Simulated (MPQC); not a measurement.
**[NH2]− (SMILES [NH2-]): BPW91/3-21++G**

Aim: the vertical ionisation energy of [NH2]− at BPW91/3-21++G, from 2 runs. 

Program for the calculation: MPQC 2.3.1.

### Step 1. Starting point

[NH2]− has 3 atoms, charge -1, and is taken as a singlet. As SMILES, `[NH2-]`. The coordinates come from a PBE0-D4/def2-TZVPD relaxation.

Bond lengths: N1–H2 1.027 Å, N1–H3 1.027 Å. Angles: H2–N1–H3 101.8°.

### Step 2. A single-point energy at BPW91/3-21++G

The input, mol.in:

```
% emacs should use -*- KeyVal -*- mode
molecule<Molecule>: (
   symmetry = c1
   unit = bohr
   { atoms geometry } = {
      N  [ 0.64666428    -0.38361440     0.31879680 ]
      H  [ 0.23716063     1.51404857     0.29479728 ]
      H  [ -0.88382491    -1.13043417    -0.61359407 ]
   }
)
basis<GaussianBasisSet>: (
   name = "3-21++G"
   molecule = $:molecule
   puream = yes
)
mpqc: (
   checkpoint = no
   savestate = no
   restart = no
   do_energy = yes
   do_gradient = no
   optimize = no
   mole<CLKS>: (
      molecule = $:molecule
      basis = $:basis
      total_charge = -1
      memory = 1000000000
      print_evals = yes
      print_npa = yes
      maxiter = 80
      functional<StdDenFunctional>: ( name = "BPW91" )
      integrator<RadialAngularIntegrator>: ( grid = medium )
      guess_wavefunction<CLHF>: (
         molecule = $:molecule
         total_charge = -1
         memory = 1000000000
         value_accuracy = 1e-3
         basis<GaussianBasisSet>: (
            name = "STO-3G"
            molecule = $:molecule
         )
      )
   )
)
```

Run with:

```console
$ mpqc mol.in > mol.out
```

Log (excerpt; [...] marks lines left out):

```text
MPQC: Massively Parallel Quantum Chemistry
[...]
      CLSCF::init: total charge = -1
[...]
      nbasis = 7
[...]
      iter     1 energy =  -54.1572417095 delta = 7.37075e-01
[...]
  Integrated electron density error = -0.000091448315
  iter     1 energy =  -55.2850012421 delta = 2.18700e-01
  Integrated electron density error = 0.001116862238
  iter     2 energy =  -52.4787721779 delta = 2.78693e+00
[...]
  Integrated electron density error = -0.000018144607
  iter    10 energy =  -55.5966089282 delta = 6.71095e-05
  Integrated electron density error = -0.000018133993
  iter    11 energy =  -55.5966089306 delta = 8.06233e-06
  Integrated electron density error = -0.000018134571
  iter    12 energy =  -55.5966089308 delta = 1.96782e-06
  Integrated electron density error = -0.000018134783
  iter    13 energy =  -55.5966089308 delta = 1.08736e-06
[...]
  LUMO is     6   A =   0.147092
  total scf energy =  -55.5966089308
Value of the MolecularEnergy:  -55.5966089308
[...]
        symmetry = c1
[...]
```

Wall time 0.87 s (1 thread of Arm Neoverse N1, shared host).

### Step 3. Doublet neutral NH2 at the same level

The input, run.in:

```
% emacs should use -*- KeyVal -*- mode
molecule<Molecule>: (
   symmetry = c1
   unit = bohr
   { atoms geometry } = {
      N  [ 0.64666428  -0.38361440   0.31879680 ]
      H  [ 0.23716063   1.51404857   0.29479728 ]
      H  [ -0.88382491  -1.13043417  -0.61359407 ]
   }
)
basis<GaussianBasisSet>: (
   name = "3-21++G"
   molecule = $:molecule
   puream = yes
)
mpqc: (
   checkpoint = no
   savestate = no
   restart = no
   do_energy = yes
   do_gradient = no
   optimize = no
   mole<UKS>: (
      molecule = $:molecule
      basis = $:basis
      total_charge = 0
      multiplicity = 2
      memory = 1000000000
      print_evals = yes
      print_npa = yes
      maxiter = 80
      functional<StdDenFunctional>: ( name = "BPW91" )
      integrator<RadialAngularIntegrator>: ( grid = medium )
      guess_wavefunction<HSOSHF>: (
         molecule = $:molecule
         total_charge = 0
         multiplicity = 2
         memory = 1000000000
         value_accuracy = 1e-3
         basis<GaussianBasisSet>: (
            name = "STO-3G"
            molecule = $:molecule
         )
         guess_wavefunction<ExtendedHuckelWfn>: (
            molecule = $:molecule
            total_charge = 0
            multiplicity = 2
            basis<GaussianBasisSet>: (
               name = "STO-3G"
               molecule = $:molecule
            )
         )
      )
   )
)
```

Run with:

```console
$ mpqc -o run.out run.in
```

Log (excerpt; [...] marks lines left out):

```text
MPQC: Massively Parallel Quantum Chemistry
[...]
      HSOSSCF::init: total charge = 0
[...]
      iter     1 energy =  -47.8563696819 delta = 6.15027e-01
[...]
  Integrated electron density error = -0.000017452850
  iter     1 energy =  -55.4843978603 delta = 2.04493e-01
  Integrated electron density error = -0.000013864460
  iter     2 energy =  -55.5604009290 delta = 3.96085e-02
[...]
  Integrated electron density error = 0.000001381944
  iter    10 energy =  -55.5685733670 delta = 1.40279e-05
  Integrated electron density error = 0.000001382065
  iter    11 energy =  -55.5685733627 delta = 6.58466e-06
  Integrated electron density error = 0.000001382267
  iter    12 energy =  -55.5685733631 delta = 3.90729e-06
  Integrated electron density error = 0.000001382423
  iter    13 energy =  -55.5685733632 delta = 2.77482e-06
[...]
  <S^2>      = 0.752007
  total scf energy =  -55.5685733632
Value of the MolecularEnergy:  -55.5685733632
[...]
        symmetry = c1
[...]
        nbasis = 19
[...]
      nalpha = 5
      nbeta = 4
[...]
```

Wall time 1.4 s (1 thread of Arm Neoverse N1, shared host).

### Step 4. Outcome

Level: BPW91/3-21++G.

| quantity | value |
| --- | --- |
| singlet [NH2]−: total energy | -55.59661 Eh |
| singlet [NH2]−: HOMO energy | 2.79 eV |
| singlet [NH2]−: LUMO energy | 4.00 eV |
| singlet [NH2]−: HOMO–LUMO gap (to an unbound level, set by the basis) | 1.21 eV |
| doublet neutral NH2: total energy | -55.56857 Eh |
| doublet neutral NH2: ⟨S²⟩ | 0.752 |
| vertical ionisation energy (to the doublet neutral) | 0.763 eV |

Removing an electron at fixed nuclei costs 0.76 eV (17.6 kcal/mol). The negative HOMO energy of the first species, -2.79 eV, lies 3.56 eV below that difference. The HOMO (singlet [NH2]−) lies at positive energy, 2.79 eV; only total energies tell whether the electron is bound.
